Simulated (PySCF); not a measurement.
**The electron affinity along group 16**

Calculated with PySCF 2.14 from differences of total energies of unrestricted determinants, without spin-orbit coupling. Values in eV. The last column holds reference values (measured affinities from photodetachment; the arrow runs from anion to atom). Unmarked ones compare directly (S terms, centres of terms, or small fine structure); those marked * lie between the lowest fine-structure levels and include a spin-orbit shift.

| element | configurations | SCS-MP2 (valence) | CCSD(T) (valence) | LDA | PBE | PBE0 | SCS-MP2 (valence and next inner shell) | reference |
| --- | --- | --- | --- | --- | --- | --- | --- | --- |
| O (aug-cc-pCVTZ-DK, spin-free X2C) | [He] 2s2 2p5 → [He] 2s2 2p4 | 1.380 | 1.329 | 2.049 | 1.762 | 1.380 | 1.380 | 1.461 |
| S (aug-cc-pCVTZ-DK, spin-free X2C) | [Ne] 3s2 3p5 → [Ne] 3s2 3p4 | 1.921 | 1.937 | 2.385 | 2.154 | 2.054 | 1.921 | 2.077 * |
| Te (aug-cc-pwCVTZ-DK3, spin-free X2C) | [Kr] 4d10 5s2 5p5 → [Kr] 4d10 5s2 5p4 | 1.856 | 1.919 | 2.324 | 2.074 | 2.028 | 1.890 | 1.971 * |
| Po (aug-cc-pwCVTZ-DK3, spin-free X2C) | [Xe] 4f14 5d10 6s2 6p5 → [Xe] 4f14 5d10 6s2 6p4 | 1.707 | 1.782 | 2.225 | 1.961 | 1.900 | 1.774 | n/a |

The highest occupied level of the anion is positive for O⁻ at LDA, PBE, PBE0; S⁻ at LDA, PBE, PBE0; Te⁻ at LDA, PBE; Po⁻ at LDA, PBE, so there the basis helps to hold the electron.

For Po a determinant mixes LS terms or the coupling is close to jj, so these rows are model values.

"Valence" correlates the outer s and p shells and, in groups 3 to 12 and the f block, the outer d or f shell, open or full, or the next shell where the ion has no valence electron left; the wider scheme adds the next inner shell.
